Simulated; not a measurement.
CsCl-type TlCl, treated with r²SCAN+SOC (plane waves, PAW).

Run with plane-wave cutoff 560 eV, 10×10×10 k mesh, Fermi–Dirac smearing 0.01 eV, PAW data made under PBE.

The cell has the measured lattice: a = b = c = 3.8416 Å, α = β = γ = 90.00°.

Task: Give the computed band gap, smallest direct gap on the k points sampled and direct gap at Γ.

Result: 
* **band gap**: 1.96 eV (indirect)
* **smallest direct gap on the k points sampled**: 2.32 eV
* **direct gap at Γ**: 8.24 eV

Note: cell and atoms aren't relaxed at this level (pressure -0.2 GPa).
